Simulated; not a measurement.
Relative stability

Two relaxed structures of C$_{3}$H$_{4}$N (charge -1), singlet (PBE0-D4/def2-TZVPD; forces vanish, vibrations not checked).

A:

C1  (-1.426, 0.031, 0.570)
N2  (-0.619, 1.264, 0.784)
C3  (0.466, 0.700, -0.052)
C4  (-0.481, -0.433, -0.312)
H5  (0.771, 1.360, -0.886)
H6  (1.379, 0.457, 0.521)
H7  (-0.447, -1.276, -0.999)
H8  (-0.368, 1.421, 1.757)
(Å)

B:

```xyz
8
angstrom
C -1.2076 -0.2064 0.9431
N -0.4292 0.8964 1.1223
C 0.4619 0.5218 0.1632
C -0.3032 -0.7548 -0.1500
H -2.3013 -0.1782 0.9853
H 1.5418 0.6738 0.2600
H -0.7525 -0.8252 -1.1517
H 0.2232 -1.6946 0.0734
```

Basis: def2-TZVPPD; cores frozen in the correlated methods. B3LYP uses VWN-RPA correlation.

Which structure is lower at CCSD(T), and by how much? (To be estimated.)

By the calculation: B, by 0.312 eV (electronic energy, against the other). By their contacts, A is C₃H₄N ([C]1[CH][CH2][NH]1), total charge -1 and B is C₃H₄N ([CH]1[CH2][CH][N]1), total charge -1.

Do the other methods give the same order? (A judgement: the text doesn't fix the answer.)

Computed: Not all: HF gives the other order.

```tsv
method	E(B) − E(A) (eV)
PBE-D4	-0.520
r2SCAN-D4	-0.456
PBE0-D4	-0.395
B3LYP-D4	-0.391
wB97M-V	-0.234
HF	0.087
MP2	-0.458
CCSD	-0.217
CCSD(T)	-0.312
```

No T1 diagnostic of these runs exceeds 0.017. The restricted Hartree–Fock reference is unstable towards an unrestricted one at one or more of these structures.

Labels in which every atom is bracketed show which atoms are joined, not bond orders.

For scale, one of the runs: CCSD(T)/def2-TZVPPD, 216 basis functions, launched by `dft run in.yaml --threads 2 --pin off --events-out ev --progress --plain --max-ram 4352MiB`. The run took 110 s on 2 CPU threads of an Arm Neoverse V1 (shared host), with 3.4 GiB of host memory at its peak.
